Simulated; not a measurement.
`CO[SiH3]`. The species carries charge 0 and has multiplicity 1.

```xyz
9

C    -0.311   -0.531   -1.214
O    -0.120   -0.772    0.160
Si    0.289    0.419    1.213
H    -1.120    0.189   -1.388
H    -0.579   -1.474   -1.694
H     0.602   -0.149   -1.686
H     0.392   -0.216    2.547
H    -0.744    1.493    1.229
H     1.590    1.041    0.834
```

Question: List the harmonic frequencies (cm⁻¹, unscaled) at PBE0-D4/def2-TZVP. (Estimate.)

Answer: the program gave: 97, 130, 215, 715, 723, 787, 939, 955, 978, 1154, 1182, 1216, 1482, 1495, 1497, 2200, 2205, 2259, 3011, 3070, 3122.

Question: Is this a minimum?

Answer: Yes, all 21 modes are real.

Question: Give the ideal-gas thermochemistry at 298.15 K and 1 bar (rigid rotor, harmonic oscillator; point group Cs, symmetry number 1).

Answer: Zero-point energy 176.1 kJ/mol; H(298) − E = 192.4 kJ/mol; entropy 298.5 J/(mol·K), of which translation 160.4, rotation 97.4, vibration 40.7; G(298) − E = 103.4 kJ/mol. Modes under 100 cm⁻¹ are hindered rotations or soft bends, so the harmonic entropy is rough.

Question: And at 400, 500, 600, 800 and 1000 K?

Answer: 
| T (K) | H − E (kJ/mol) | S (J/mol/K) | G − E (kJ/mol) |
| --- | --- | --- | --- |
| 400 | 201.0 | 323.1 | 71.7 |
| 500 | 211.0 | 345.4 | 38.3 |
| 600 | 222.4 | 366.2 | 2.7 |
| 800 | 248.7 | 403.9 | -74.4 |
| 1000 | 278.6 | 437.1 | -158.6 |

Question: Rotational constants (cm⁻¹)?

Answer: 1.125, 0.1883, 0.1766.

Wall times of runs on this molecule (9 atoms): PBE0-D4/def2-TZVP relaxation, 15 s; PBE0-D4/def2-TZVP vibrational analysis, 80 s. They ran on 2 threads (processor not recorded). The program was a development build.
